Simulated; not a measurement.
The same path of H₅NSi (7 atoms, charge 0, multiplicity 1) was run twice with different band settings. Lost on the way: Si1–H2, Si1–H3. Made: H2–H3.

These are results of RKS PBE-D4/def2-SVP, not measurements.

Relaxed end points:

```xyz
7
Properties=species:S:1:pos:R:3
Si 0.166 0.067 0.107
H 0.149 0.060 1.623
H 1.609 0.121 -0.315
N -0.669 1.374 -0.699
H -1.688 1.414 -0.607
H -0.283 2.317 -0.597
H -0.461 -1.224 -0.344
```

```xyz
7
Properties=species:S:1:pos:R:3
Si 0.188 0.174 -1.058
H 1.202 -0.426 1.842
H 1.607 -0.190 1.227
N -0.905 1.504 -0.850
H -1.836 1.478 -0.423
H -0.658 2.452 -1.150
H -0.775 -0.863 -0.420
```

Common settings: movable images 7; climbing image yes; spring 5.0 eV/Å²; optimiser quadratic models (default); force threshold 0.05 eV/Å; iteration limit 60; end points relaxed.

| run | start path |
| --- | --- |
| 1 | through a guess of the saddle point |
| 2 | straight line |

Task: What does each run give, and how far can it be trusted?

Result: Run 1: converged after 15 iterations, highest image 2.356 eV above the first end. A vibrational analysis at the climbing image gives one clearly imaginary mode, 1104i cm⁻¹: a first-order saddle point.
Run 2: converged after 16 iterations, highest image 2.357 eV above the first end. Beside the main top the profile has a ripple of under 15 meV (maxima at images 1, 5), which may be a very shallow well or noise. Another band between the same ends (7 images) ends at a top of the same energy, where a vibrational analysis finds 1 clearly imaginary mode.
The orbitals stay closed-shell, which can raise the energy where a bond breaks towards radicals; this wasn't checked here.

Wall time of the runs: PBE-D4/def2-SVP relaxation (2 runs, 7 atoms), 8.6 to 15 s each; PBE-D4/def2-SVP vibrational analysis, 28 s; PBE-D4/def2-SVP path search (2 runs, 7 atoms), 1.9 to 2 min each. They ran on one thread of Arm Neoverse V1. Launch command: `dft run input.yaml --threads 1 --pin off --max-ram 2048MiB --backend cpu --events-out ev --progress --plain --runs-dir out`. This isn't a like-for-like benchmark. The hosts were shared with other jobs. The program was a development build.
